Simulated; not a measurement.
Input for the program: R-PBE0/def2-TZVPPD on HF (SMILES F) with ghost functions. Files ending in .json are basis or fitting sets from the Basis Set Exchange.

Input:
```yaml
crystal:
  periodic: [false, false, false]
  atoms:
    - {symbol: F, position_ang: [-0.30930747, -0.02402792, -0.31728572]}
    - {symbol: H, position_ang: [-0.24903741, -0.01129726, 0.60755849]}
basis:
  gaussian:
    orbitals: def2-TZVPPD.json
    ghost_atoms:
      - {symbol: C, position_ang: [-0.04126481, -0.03220200, 2.89106880]}
      - {symbol: H, position_ang: [-0.24453590, 0.98417122, 2.55127590]}
      - {symbol: H, position_ang: [0.03615963, -0.02557942, 3.97673058]}
      - {symbol: H, position_ang: [-0.85612581, -0.69793884, 2.60418399]}
      - {symbol: H, position_ang: [0.90164306, -0.38840593, 2.47512220]}
hamiltonian:
  xc: {name: PBE0}
scf: {lower_state_search: off}
```

The head of its log:

```
WARN dft: RAYON_NUM_THREADS=2 ignored (pool sized by the plan → 2); use --threads N
Functional definition: PBE0
these checks for a lower state are left out or cut short: stability, starts, cluster_reference, orbital_swaps, neighbouring_geometries, increment
integrals: 0.04 GiB planned
620 factors; their error is unknown
mean field: 0.47 GiB planned
mean field evaluation 1: about -2730.5252 eV, gradient 3.2e1 eV
mean field evaluation 2: about -2728.7660 eV, gradient 4.9e1 eV
```

Q: Predict the final total energy.

A: -100.3962 hartree.
